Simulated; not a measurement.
Input file:

```yaml
crystal:
  periodic: [false, false, false]
  atoms:
    - {symbol: C, position_ang: [-0.007272, -0.000001, 1.189056]}
    - {symbol: S, position_ang: [-0.000232, 0.000000, -0.592809]}
    - {symbol: H, position_ang: [1.043518, 0.000004, 1.502027]}
    - {symbol: H, position_ang: [-0.474742, 0.898302, 1.593877]}
    - {symbol: H, position_ang: [-0.474733, -0.898309, 1.593876]}
basis:
  gaussian: {orbitals: cc-pVDZ}
magnetization: {spin_polarized: false, initial_magnetization: 3}
correlation: {method: fic_mrcisd_q, electrons: outside_noble_gas, active_space: {window: {electrons: 13, orbitals: 11}, shells: [{species: C, l: s, shell: 2}, {species: C, l: p, shell: 2}, {species: H, l: s, shell: 1}, {species: S, l: s, shell: 3}, {species: S, l: p, shell: 3}]}}
```

```sh
$ dft run in.yaml --threads 1 --pin off --events-out ev --progress --plain --max-ram 2393MiB
```

Output:

```
900 factors; integrals over basis functions are off by at most 1.3e-7 eV
mean field evaluation 1: about -11886.8056 eV, gradient 1.8e1 eV
mean field evaluation 2: about -11886.8646 eV, gradient 1.8e1 eV
mean field evaluation 4: about -11888.7902 eV, gradient 3.6e0 eV
mean field evaluation 8: about -11888.9637 eV, gradient 4.7e-1 eV
mean field evaluation 16: about -11888.9665 eV, gradient 2.5e-6 eV
mean field -11888.96647792 eV, -436.9114594326 hartree, gradient 2.5e-6 eV, S^2 3.750000; 0 other end points of the search recorded, 0 dependent functions left out
reference -11888.96647792 eV, -436.9114594326 hartree; 14, 11 occupied and 33, 36 virtual orbitals, 900 factors
state -11890.67118716 eV, -436.9741063418 hartree
contracted CI cycle   1: correlation 0.00000000 eV, 0.0000000000 hartree, residual 2.05e1 eV
contracted CI cycle   2: correlation -5.51058502 eV, -0.2025102641 hartree, residual 3.91e0 eV
contracted CI cycle   3: correlation -5.71053580 eV, -0.2098583198 hartree, residual 7.94e-1 eV
contracted CI cycle   4: correlation -5.71885491 eV, -0.2101640414 hartree, residual 1.82e-1 eV
contracted CI cycle   5: correlation -5.71929176 eV, -0.2101800956 hartree, residual 4.20e-2 eV
contracted CI cycle   6: correlation -5.71931450 eV, -0.2101809313 hartree, residual 9.99e-3 eV
contracted CI cycle   7: correlation -5.71931579 eV, -0.2101809786 hartree, residual 2.48e-3 eV
contracted CI cycle   8: correlation -5.71931587 eV, -0.2101809816 hartree, residual 6.17e-4 eV
state -11890.67118716 eV, -436.9741063418 hartree; corrected -11896.89480320 eV, -437.2028200126 hartree
Total energy: -11896.89480320 eV, -437.2028200126 hartree
Checks for a lower state left out: starts, orbital_swaps
```

For the same geometry and basis UCCSDT(Q) lies 70.3 meV lower.

Ran on 1 thread of Arm Neoverse V1, shared host: 16 s wall, 0.94 GiB peak host memory.
